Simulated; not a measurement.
in.yaml

```yaml
crystal:
  periodic: [false, false, false]
  atoms:
    - {symbol: Hf, position_ang: [0.000000, 0.000000, 0.263967]}
    - {symbol: H, position_ang: [0.000000, 0.000000, -2.489033]}
    - {symbol: H, position_ang: [0.000000, 0.000000, 2.225067]}
basis:
  gaussian: {orbitals: def2-SVP}
magnetization: {spin_polarized: true, initial_magnetization: 4}
hamiltonian: {xc: {name: B2PLYP}}
correlation: {electrons: outside_noble_gas}
```

```sh
$ dft run in.yaml --threads 1 --pin off --events-out ev --progress --plain --max-ram 2393MiB
```

Log:

```
428 factors; integrals over basis functions are off by at most 1.3e-3 eV
mean field evaluation 1: about -1324.6809 eV, gradient 9.2e0 eV
mean field evaluation 2: about -1324.6843 eV, gradient 9.2e0 eV
mean field evaluation 4: about -1325.4040 eV, gradient 1.5e0 eV
mean field evaluation 8: about -1325.4791 eV, gradient 2.2e-1 eV
mean field evaluation 16: about -1325.4841 eV, gradient 3.4e-4 eV
mean field evaluation 32: about -1325.9687 eV, gradient 2.8e-6 eV
mean field evaluation 64: about -1325.9081 eV, gradient 9.1e-1 eV
mean field -1325.96865916 eV, -48.7284494503 hartree, gradient 7.2e-6 eV, S^2 6.005018; 8 other end points of the search recorded, 0 dependent functions left out
4 core orbitals not correlated: weight in the atoms' cores, before any rotation towards them, 0.999 or more for the frozen orbitals, at most 0.000 for the correlated occupied ones
reference -1325.96880125 eV, -48.7284546719 hartree; 5, 1 occupied and 33, 37 virtual orbitals, 428 factors
second order -1.62484587 eV of doubles, -0.00000000 eV of singles
Total energy: -1326.40750963 eV, -48.7445769076 hartree
```

Ran on 1 thread of Arm Neoverse V1, shared host: 6 s wall, 0.11 GiB peak host memory.
